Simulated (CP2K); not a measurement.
# CH4AlN (SMILES [CH2]1[NH][AlH]1) at PM3

What is the vertical singlet–triplet gap of CH4AlN at PM3? 

Program for the calculation: CP2K 2026.2.

1 further run of the same task is left out (set aside as unsound or not needed).

### Step 1. The system as given

CH4AlN has 7 atoms, charge 0, and is taken as a singlet. SMILES: `[CH2]1[NH][AlH]1`. The shape comes from GFN2-xTB, which is rough for such elements, and wasn't checked as a minimum.

Bond lengths: C1–N2 1.570 Å, C1–Al3 1.929 Å, N2–Al3 1.743 Å, C1–H4 1.091 Å, C1–H5 1.091 Å, N2–H6 1.011 Å, Al3–H7 1.537 Å. Some angles: C1–N2–Al3 71.0°, N2–C1–Al3 58.7°, C1–Al3–N2 50.3°, C1–N2–H6 116.2°, Al3–N2–H6 172.8°, N2–C1–H4 112.8°, N2–C1–H5 112.8°, Al3–C1–H4 124.7°, Al3–C1–H5 124.6°, C1–Al3–H7 156.1°.

### Step 2. Energy and forces at PM3

Input file gas.inp:

```
&GLOBAL
    PROJECT gas
    RUN_TYPE ENERGY_FORCE
    PRINT_LEVEL MEDIUM
&END GLOBAL

&FORCE_EVAL
    METHOD QS
    &DFT
        &QS
            METHOD PM3
            EPS_DEFAULT 1.0E-10
            &SE
                &COULOMB
                    CUTOFF [angstrom] 50
                    RC_RANGE [angstrom] 0
                &END COULOMB
                &EXCHANGE
                    CUTOFF [angstrom] 50
                    RC_RANGE [angstrom] 0
                &END EXCHANGE
            &END SE
        &END QS
        &POISSON
            PERIODIC NONE
            POISSON_SOLVER ANALYTIC
        &END POISSON
        &SCF
            SCF_GUESS ATOMIC
            EPS_SCF 1.0E-06
            MAX_SCF 80
            ADDED_MOS 4
            &DIAGONALIZATION
                ALGORITHM STANDARD
            &END DIAGONALIZATION
            &MIXING
                METHOD DIRECT_P_MIXING
                ALPHA 0.4
            &END MIXING
        &END SCF
        &PRINT
            &MOMENTS
                PERIODIC F
                REFERENCE COM
                MAX_MOMENT 1
            &END MOMENTS
            &MO ON
                ENERGIES T
                OCCUPATION_NUMBERS T
                NDIGITS 6
                &EACH
                    QS_SCF 0
                &END EACH
                ADD_LAST NUMERIC
            &END MO
            &HIRSHFELD OFF
            &END HIRSHFELD
        &END PRINT
    &END DFT
    &SUBSYS
        &CELL
            ABC 11.9 10.3 10.6
            PERIODIC NONE
        &END CELL
        &COORD
            UNIT bohr
            C     -0.9786703    -0.0380780    -1.2106719
            N     -0.3559299     0.9275721     1.5237618
            Al     2.1256017    -0.9607368     0.4616223
            H     -2.6697862    -1.2147726    -1.2769824
            H     -1.1628997     1.4950379    -2.5760369
            H     -1.6666440     2.0498615     2.3419565
            H      4.7083093    -2.2588841     0.7363507
        &END COORD
        &TOPOLOGY
            &CENTER_COORDINATES
            &END CENTER_COORDINATES
        &END TOPOLOGY
    &END SUBSYS
    &PRINT
        &FORCES ON
        &END FORCES
    &END PRINT
&END FORCE_EVAL
```

Started as:

```sh
OMP_NUM_THREADS=1 cp2k.psmp -i gas.inp -o gas.out
```

The program printed:

```text
CP2K| version string:                                       CP2K version 2026.2
[...]
 GLOBAL| Method name                                                        CP2K
[...]
 GLOBAL| Run type                                                   ENERGY_FORCE
[...]
                             - Atoms:                                          7
[...]
                             - Spherical basis functions:                     16
[...]
 Number of electrons:                                                         16
[...]
     1 P_Mix/Diag. 0.40E+00    0.0     0.75373573       -10.4824735163 -1.05E+01
[...]
    21 DIIS/Diag.  0.19E-06    0.0     0.00000043       -14.3405197639 -4.13E-12
  *** SCF run converged in    21 steps ***
  Core-core repulsion energy [eV]:                            642.91322631354490
  Core Hamiltonian energy [eV]:                              -591.07977357045434
  Two-electron integral energy [eV]:                         -884.11768148279157
  Electronic energy [eV]:                                   -1033.13861431185001
  Total energy [eV]:                                         -390.22538799830522
  Atomic reference energy [eV]:                               392.79681197032556
  Heat of formation [kcal/mol]:                                59.29845020107147
[...]
 SE_DIPOLE| Moment [Debye]          1.58093694      -1.28460202      -0.85218923
 SE_DIPOLE| Derivative [a.u.]       0.00000000       0.00000000       0.00000000
 ENERGY| Total FORCE_EVAL ( QS ) energy [hartree]            -14.340519763911022
 FORCES| Atomic forces [hartree/bohr]
 FORCES|   Atom     x               y               z               |f|
 FORCES|      1  1.05206635E-02  1.92682787E-02  5.23427132E-02   5.67601141E-02
 FORCES|      2 -2.31184817E-02 -1.01114738E-02 -4.78744451E-02   5.41171746E-02
 FORCES|      3 -2.08840963E-02  1.25030394E-02  1.79303417E-03   2.44066886E-02
 FORCES|      4  5.64825577E-03 -3.06783228E-03  4.73089352E-04   6.44501370E-03
 FORCES|      5  5.73447892E-03 -2.86042428E-03  3.28224301E-04   6.41669750E-03
 FORCES|      6  2.28657480E-02 -1.56501089E-02 -6.06579416E-03   2.83648056E-02
 FORCES|      7 -7.66568182E-04 -8.14789098E-05 -9.96821777E-04   1.26012668E-03
 FORCES| Sum     2.63677968E-16 -1.11022302E-16  3.29597460E-16
 FORCES| Total atomic force                                       4.36447601E-16
[...]
```

Wall time 0.95 s (1 thread of Intel Xeon Platinum 8375C at 2.90GHz (Ice Lake), shared host); peak memory 0.18 GiB.

### Step 3. The triplet

Input file job.inp:

```
&FORCE_EVAL
 METHOD QUICKSTEP
 &DFT
  CHARGE 0
  MULTIPLICITY 3
  UKS T
  &QS
   METHOD PM3
   EPS_DEFAULT 1.0E-10
   &SE
    &COULOMB
     CUTOFF [angstrom] 50
     RC_RANGE [angstrom] 0
    &END COULOMB
    &EXCHANGE
     CUTOFF [angstrom] 50
     RC_RANGE [angstrom] 0
    &END EXCHANGE
   &END SE
  &END QS
  &POISSON
   PERIODIC NONE
   POISSON_SOLVER ANALYTIC
  &END POISSON
  &SCF
   SCF_GUESS ATOMIC
   EPS_SCF 1.0E-06
   MAX_SCF 150
   &DIAGONALIZATION
    ALGORITHM STANDARD
   &END DIAGONALIZATION
   &MIXING
    METHOD DIRECT_P_MIXING
    ALPHA 0.4
   &END MIXING
  &END SCF
  &PRINT
   &MOMENTS
    PERIODIC F
    REFERENCE COM
    MAX_MOMENT 1
   &END MOMENTS
   &MO ON
    ENERGIES T
    OCCUPATION_NUMBERS T
    NDIGITS 6
    &EACH
     QS_SCF 0
    &END EACH
    ADD_LAST NUMERIC
   &END MO
   &HIRSHFELD OFF
   &END HIRSHFELD
  &END PRINT
 &END DFT
 &SUBSYS
  &CELL
   ABC [angstrom] 11.9 10.3 10.6
   PERIODIC NONE
  &END CELL
  &COORD
   UNIT bohr
   C     -0.9786703    -0.0380780    -1.2106719
   N     -0.3559299     0.9275721     1.5237618
   Al     2.1256017    -0.9607368     0.4616223
   H     -2.6697862    -1.2147726    -1.2769824
   H     -1.1628997     1.4950379    -2.5760369
   H     -1.6666440     2.0498615     2.3419565
   H      4.7083093    -2.2588841     0.7363507
  &END COORD
  &TOPOLOGY
   &CENTER_COORDINATES
   &END CENTER_COORDINATES
  &END TOPOLOGY
 &END SUBSYS
 &PRINT
  &FORCES ON
  &END FORCES
 &END PRINT
&END FORCE_EVAL

&GLOBAL
 PROJECT job
 RUN_TYPE ENERGY_FORCE
 PRINT_LEVEL MEDIUM
&END GLOBAL
```

Started as:

```sh
OMP_NUM_THREADS=1 cp2k.psmp job.inp > job.out
```

The program printed:

```text
CP2K| version string:                                       CP2K version 2026.2
[...]
 GLOBAL| Method name                                                        CP2K
[...]
 GLOBAL| Run type                                                   ENERGY_FORCE
[...]
                             - Atoms:                                          7
[...]
                             - Spherical basis functions:                     16
[...]
 Number of electrons:                                                          9
[...]
     1 P_Mix/Diag. 0.40E+00    0.0     0.38083355       -10.4824735163 -1.05E+01
[...]
   150 DIIS/Diag.  0.67E-06    0.0     0.00000097       -14.2756585169 -1.18E-11
  *** SCF run converged in   150 steps ***
  Core-core repulsion energy [eV]:                            642.91322631354490
  Core Hamiltonian energy [eV]:                              -584.08381120742763
  Two-electron integral energy [eV]:                         -894.57967763149793
  Electronic energy [eV]:                                   -1031.37365002317665
  Total energy [eV]:                                         -388.46042370963170
  Atomic reference energy [eV]:                               392.79681197032556
  Heat of formation [kcal/mol]:                                99.99949682635733
[...]
 SE_DIPOLE| Moment [Debye]          2.91898959      -1.65094078      -0.07086858
 SE_DIPOLE| Derivative [a.u.]       0.00000000       0.00000000       0.00000000
 ENERGY| Total FORCE_EVAL ( QS ) energy [hartree]            -14.275658516947843
 FORCES| Atomic forces [hartree/bohr]
 FORCES|   Atom     x               y               z               |f|
 FORCES|      1  2.09187815E-02  2.22264148E-02  7.05891336E-02   7.69053621E-02
 FORCES|      2 -9.54097725E-02  3.48290163E-02 -3.79594064E-02   1.08429708E-01
 FORCES|      3  3.99982495E-02 -3.26886056E-02 -2.18538141E-02   5.60891619E-02
 FORCES|      4  3.86836003E-03 -2.92779907E-03  9.98351975E-04   4.95307212E-03
 FORCES|      5  4.76875369E-03 -1.28499457E-03  1.62010809E-04   4.94150487E-03
 FORCES|      6  1.96641008E-02 -1.41556221E-02 -6.62308136E-03   2.51181947E-02
 FORCES|      7  6.19152698E-03 -5.99840977E-03 -5.31319451E-03   1.01264980E-02
 FORCES| Sum    -2.22044605E-16  1.66533454E-16 -1.35308431E-16
 FORCES| Total atomic force                                       3.08780779E-16
[...]
```

Run time: 1.3 s. Hardware: 1 thread of Intel Xeon Platinum 8375C at 2.90GHz (Ice Lake), shared host; peak memory 0.19 GiB.

### Step 4. Results

At PM3:

| quantity | value |
| --- | --- |
| singlet: total energy | -14.34052 Eh |
| singlet: dipole moment | 2.21 D |
| singlet: HOMO energy | -9.79 eV |
| singlet: LUMO energy | -1.89 eV |
| singlet: HOMO–LUMO gap | 7.90 eV |
| singlet: heat of formation at this unrelaxed shape | 59.3 kcal/mol |
| singlet: largest force on an atom | 2.919 eV/Å |
| triplet: total energy | -14.27566 Eh |
| triplet: dipole moment | 3.35 D |
| triplet: HOMO energy (highest over α and β) | -7.36 eV |
| triplet: heat of formation at this unrelaxed shape | 100.0 kcal/mol |
| triplet: largest force on an atom | 5.576 eV/Å |
| vertical energy of the triplet above the singlet | 1.765 eV |

In words: At this shape the triplet lies 1.76 eV (170 kJ/mol) above the singlet. The largest force (singlet) is 2.92 eV/Å: the shape isn't a stationary point for this species at this level.
